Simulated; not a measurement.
Starting geometry of a relaxation: Hydrogen chloride, multiplicity 1.

```xyz
2

Cl     0.6294     0.0184     0.0053
H     -0.6294    -0.0184    -0.0053
```
Charge 0, spin multiplicity 1.

Level of theory: PBE/cc-pVDZ, unrestricted.

After 4 energy evaluations the energy has fallen by 0.70 kcal/mol and the intended bonds are there. The end point (C∞v): minimum.

Final geometry:
Distances (Å): Cl1–H2 1.302.

No other multiplicity that converged ends lower. At the end point <S²> = 0.00. Bonds are judged by distance (1.2 times the sum of covalent radii, 1.32 for bridging hydrogen, 1.5 where pieces are held stiffly; atoms across a flat four-ring of two O, N, S or halogen bridges, and doubly bridged s-block atoms, are not joined).
